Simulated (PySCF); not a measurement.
**SiH2SF (SMILES F[SiH]S): levels of theory compared**

Wanted: a comparison of 3 runs (UMP2/STO-3G, NEVPT2(3,3)/STO-3G, FCI/STO-3G) of SiH2SF. Input form: a Python script.

Program for the calculation: PySCF 2.14.0.

2 further runs of the same task are left out: 2 set aside as unsound or not needed.

## 1. Starting point

The species is SiH2SF (5 atoms), meant as a doublet with charge 0. As SMILES, `F[SiH]S`. The Si2–H4 distance was set to 2.681 Å, away from the relaxed value. At this shape a bond of the SMILES string is far longer than usual.

Bond lengths: F1–Si2 1.603 Å, Si2–S3 2.122 Å, S3–H5 1.344 Å. Angles: F1–Si2–S3 112.5°, Si2–S3–H5 95.0°.

## 2. The energy at UMP2/STO-3G (run 1)

input.py reads:

```python
from pyscf import gto, mp

mol = gto.Mole()
mol.atom = '''
F   -1.248380   0.471583   1.783949
Si  -0.635480   0.830783   0.346449
S    1.394620   1.437283   0.457949
H   -0.621800  -1.416500  -1.115500
H    1.136620   2.598283   1.084749
'''
mol.charge = 0
mol.basis = 'sto-3g'
mol.spin = 1
mol.verbose = 3
mol.max_memory = 1860
mol.build()

hf = mol.UHF()
hf.conv_tol = 1e-10
hf.kernel()
if not hf.converged:
    hf = hf.newton().run(hf.mo_coeff, hf.mo_occ)

pt = mp.MP2(hf, frozen=11).run()
e_final = pt.e_tot
print('Final energy', e_final)
```

Started as:

```bash
$ OMP_NUM_THREADS=1 python input.py
```

Log:

```text
converged SCF energy = -777.840470392065  <S^2> = 0.95576131  2S+1 = 2.1961433
E(UMP2) = -777.909077923224  E_corr = -0.0686075311588638
E(SCS-UMP2) = -777.913274811007  E_corr = -0.0728044189413984
Final energy -777.9090779232241
```

It took 0.72 s on 1 thread of Arm Neoverse V1, shared host; peak memory 0.14 GiB.

## 3. The energy at NEVPT2(3,3)/STO-3G (run 2)

job.py reads:

```python
import numpy
from pyscf import gto, scf, mp, mcscf, mrpt

mol = gto.Mole()
mol.atom = '''
F       -1.248380       0.471583       1.783949
Si      -0.635480       0.830783       0.346449
S        1.394620       1.437283       0.457949
H       -0.621800      -1.416500      -1.115500
H        1.136620       2.598283       1.084749
'''
mol.basis = 'sto-3g'
mol.charge = 0
mol.spin = 1
mol.verbose = 3
mol.max_memory = 1860
mol.build()

mf = mol.ROHF()
mf.conv_tol = 1e-10
mf.kernel()
if not mf.converged:
    mf = mf.newton().run(mf.mo_coeff, mf.mo_occ)

pt = mp.MP2(scf.addons.convert_to_uhf(mf)).run()
noons, natorbs = mcscf.addons.make_natural_orbitals(pt)
print('natural occupations', numpy.round(noons[:40], 4))
cas = mcscf.CASSCF(mf, 3, 3)
cas.fix_spin_(ss=0.75)
cas.natorb = True
cas.kernel(natorbs)
e_pt2 = mrpt.NEVPT(cas).kernel()
e_final = cas.e_tot + e_pt2
print('Final energy', e_final)
```

Started as:

```bash
$ OMP_NUM_THREADS=1 python job.py
```

Log:

```text
converged SCF energy = -777.836820741226
E(UMP2) = -777.913282666971  E_corr = -0.0764619257454713
E(SCS-UMP2) = -777.917749886477  E_corr = -0.0809291452511754
natural occupations [2.     2.     2.     2.     2.     2.     2.     2.     1.9999 1.9998
 1.9998 1.9996 1.998  1.9967 1.9963 1.9896 1.9863 1.986  1.9834 1.9777
 1.0002 0.0263 0.0245 0.0206 0.0154]
CASSCF energy = -777.849647320249
CASCI E = -777.849647320249  E(CI) = -1.98753615405440  S^2 = 0.7500000
Sr    (-1)',   E = -0.00005631734052
Si    (+1)',   E = -0.00055067207899
Sijrs (0)  ,   E = -0.03839396799701
Sijr  (+1) ,   E = -0.01674206394833
Srsi  (-1) ,   E = -0.00300657529699
Srs   (-2) ,   E = -0.00286665476193
Sij   (+2) ,   E = -0.00268899726563
Sir   (0)' ,   E = -0.00273878312323
Nevpt2 Energy = -0.067044031812633
Final energy -777.9166913520617
```

Wall time 1.4 s (1 thread of Arm Neoverse V1, shared host); peak memory 0.15 GiB.

## 4. A single-point energy at FCI/STO-3G (run 3)

run.py reads:

```python
from pyscf import gto, scf, mcscf

molecule = gto.M(
    atom='''
F     -1.248380     0.471583     1.783949
Si    -0.635480     0.830783     0.346449
S      1.394620     1.437283     0.457949
H     -0.621800    -1.416500    -1.115500
H      1.136620     2.598283     1.084749
''',
    spin=1,
    basis='sto-3g',
    max_memory=1860,
    verbose=3,
)

calc0 = scf.ROHF(molecule)
calc0.conv_tol = 1e-10
calc0.kernel()
if not calc0.converged:
    calc0 = calc0.newton().run(calc0.mo_coeff, calc0.mo_occ)

cas = mcscf.CASCI(calc0, calc0.mo_coeff.shape[-1] - 11, (molecule.nelec[0] - 11, molecule.nelec[1] - 11))  # full CI above the frozen core
cas.fix_spin_(ss=0.75)
cas.kernel()
energy = cas.e_tot
print(f'total energy: {energy:.8f} hartree')
```

Started as:

```bash
$ OMP_NUM_THREADS=1 python run.py
```

Log:

```text
converged SCF energy = -777.836820741226
CASCI E = -777.939930919538  E(CI) = -67.3438862111825  S^2 = 0.7500000
total energy: -777.93993092 hartree
```

It took 1.9 min on 1 thread of Arm Neoverse V1, shared host; peak memory 0.58 GiB.

## 5. The series

| run | level | frozen core orbitals | active selection | energy (Eh) | dipole moment (D) of the reference | correlation energy (mEh) | wall time |
| --- | --- | --- | --- | --- | --- | --- | --- |
| 1 | UMP2/STO-3G | 11 | – | -777.909078 | 1.08 | -68.6 | 0.72 s |
| 2 | NEVPT2(3,3)/STO-3G | – | mp2 natural orbitals | -777.916691 | 1.02 | – | 1.4 s |
| 3 | FCI/STO-3G | 11 | – | -777.939931 | 1.02 | -103.1 | 1.9 min |

## 6. Summary of results

```
                                           quantity          value
                                run 3: total energy  -777.93993 Eh
        run 3: dipole moment (Hartree–Fock density)         1.02 D
run 3: correlation energy (11 core orbitals frozen)     -103.1 mEh
```

**Reading.** Against full CI in this basis: UMP2 +30.9 mEh. In runs 1, 2, 3 the basis is minimal, so the values are rough. Spin contamination of the reference: run 1 ⟨S²⟩ = 0.96. All runs together took 1.9 min, the longest 1.9 min.
